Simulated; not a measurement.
**Computed properties of SiO2**

SiO2:
```yaml
crystal:
  lattice:
    - [4.07162, 0.00000, 0.00000]
    - [0.00000, 5.03012, 0.00000]
    - [0.00000, 0.00000, 4.48325]
  atoms:
    - { symbol: Si, position: [0.50000, 0.34816, 0.75000] }
    - { symbol: Si, position: [0.50000, 0.65184, 0.25000] }
    - { symbol: Si, position: [0.00000, 0.15184, 0.25000] }
    - { symbol: Si, position: [0.00000, 0.84816, 0.75000] }
    - { symbol: O, position: [0.26883, 0.61794, 0.58039] }
    - { symbol: O, position: [0.73117, 0.38206, 0.41961] }
    - { symbol: O, position: [0.23117, 0.88206, 0.08039] }
    - { symbol: O, position: [0.76883, 0.11794, 0.91961] }
    - { symbol: O, position: [0.76883, 0.88206, 0.41961] }
    - { symbol: O, position: [0.23117, 0.11794, 0.58039] }
    - { symbol: O, position: [0.73117, 0.61794, 0.91961] }
    - { symbol: O, position: [0.26883, 0.38206, 0.08039] }
```

Space group Pbcn (No. 60); conventional cell a = 4.0716 Å, b = 5.0301 Å, c = 4.4832 Å, α = β = γ = 90.00°.

Method: DFT-r²SCAN with PAW potentials. Geometry: relaxed at this level of theory. Other levels are named where they apply.

**Cell and energy**

- Volume per atom: 7.65 Å³
- Density: 4.35 g/cm³
- Formation energy from the elements (no fitted shifts): -2.79 eV/atom

**Electronic structure**

* **Band gap**: 6.75 eV (direct)
* **Valence-band maximum**: at Γ
* **Conduction-band minimum**: at Γ
* **Electron effective mass**: 0.39, 0.42, 0.42 mₑ (principal values)
* **Hole effective mass**: 0.40, 3.9, 4.9 mₑ (principal values)
* **HSE06 gap on the r²SCAN cell**: 7.86 eV

**Mechanics**

Bulk modulus (Birch–Murnaghan fit): 327 GPa
Pressure derivative B′: 4.3
Elastic constants (relaxed ions, GPa): C11 = 578, C22 = 626, C33 = 701, C12 = 182, C13 = 175, C23 = 177, C44 = 220, C55 = 247, C66 = 266
Mechanical stability: stable (all eigenvalues of C positive)
Hill bulk and shear moduli: 329 and 237 GPa
Young's modulus: 574 GPa
Poisson's ratio: 0.21
Debye temperature from the elastic constants: 1230 K

**Dielectric response**

Electronic dielectric constant ε∞ (DFPT): 3.25 (xx), 3.33 (yy), 3.37 (zz)
Static dielectric constant ε0 (ions relaxed, cell fixed): 10.5 (xx), 11.6 (yy), 10.1 (zz)
Born charges (a third of the trace): Si +3.95, O -1.98 e

**Phonons**

- Highest zone-centre frequency (without LO–TO term): 933 cm⁻¹
- Zone-centre stability: no imaginary mode at Γ

**Charges**

- Bader charges = Si +3.35, O -1.67 e

Measured values beside these (the calculation is for a static lattice, so differences also hold thermal and zero-point effects unless the basis says static lattice):

| quantity | measured | r²SCAN | basis and source |
|---|---|---|---|
| V (Å³/atom) | 7.57 | 7.65 | room temperature; 300 K; as given in Stixrude, Lithgow-Bertelloni (2024), HeFESTo parameters 010123, as shipped in burnman 2.1.0 |

The first step of the workflow began from a Materials Project structure, measured or hypothetical; the Crystallography Open Database copy checked does not list it. It is not the phase usual at ambient conditions (space group No. 92, 152, 154). The cell was relaxed with r²SCAN under the symmetry of its start. The references are the lowest solids computed at this level, not always the standard phases (solids in place of the gases).

Potentials: the later of the program's two PAW sets.
